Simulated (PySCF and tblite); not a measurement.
The numbers below are computed, except where a source is named.
C3H6O2, numbered as in [CH3:1][CH2:2][C:3](=[O:4])[OH:5].

The ensemble was built from 90 distance-geometry starts (ETKDG, MMFF94s, GFN2-xTB) and rests on GFN2-xTB geometries. Energies: B3LYP-D3(BJ)/def2-SVP (IEF-PCM, chloroform), with GFN2-xTB thermal terms (modes under about 100 cm⁻¹ blended into free rotors). Symmetry numbers and mirror images are counted. Conformers within 3 kcal/mol (GFN2-xTB free energy) were kept, 10 at most. GIAO shieldings: B97-2/pcSseg-1 (IEF-PCM, chloroform). Shifts are against TMS (¹H), TMS (¹³C) at the same level. Codes: tblite and PySCF.

Task: List the conformer-averaged shifts at 298.15 K.

Result: ¹H: 2.53 (H2, 2H), 1.17 (H1, 3H) ppm. ¹³C: 179.0 (C3), 29.9 (C2), 11.9 (C1) ppm.

Task: How do the conformers differ?

Result: Torsions listed: C1–C2–C3–O5, O4–C3–O5–H5. Of a mirror pair one member is shown.
```csv
conformer,shape,weight %
1,"180°, 0°",89.0
2,"79°, 1°",11.0
```

```csv
signal,1,2,average
H1,1.14,1.44,1.17
H2,2.55,2.40,2.53
C1,11.4,15.6,11.9
C2,29.5,33.2,29.9
C3,178.9,179.3,179.0
```

Task: Which signal moves most, for its nucleus, between 200 and 400 K through the change of populations alone?

Result: H1: 1.15 ppm at 200 K, 1.16 ppm at 250 K, 1.17 ppm at 298.15 K, 1.18 ppm at 350 K, 1.20 ppm at 400 K.

H on N, O and S are left out: they exchange, and hydrogen bonds move them by several ppm. Shifts are unscaled: against experiment ¹³C can be off by 15 ppm or more and ¹H by 0.8 ppm.


Conformer gaps in def2-SVP on xTB geometries can be 2 kcal/mol too large for S=O, P=O and other polar bonds.

The run behind this (11 atoms in its input) needed 45 s of wall time on one thread of Intel Xeon 6975P-C. The host was shared with other jobs, which can slow a run.
